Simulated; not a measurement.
We consider PdS₂ (Pbca, No. 61), described by PBE-D4 (plane waves, PAW).

Run with plane-wave cutoff 500 eV, scalar-relativistic PAW data made under PBE.

Computed at the level's own relaxed cell.

Question: Give the computed volume per atom.

Answer: 
* **volume per atom**: 19.22 Å³/atom

Note: a distance lies near a switch of the dispersion term, which can move the cell.

The computed numbers hold no vibrational or temperature effects.
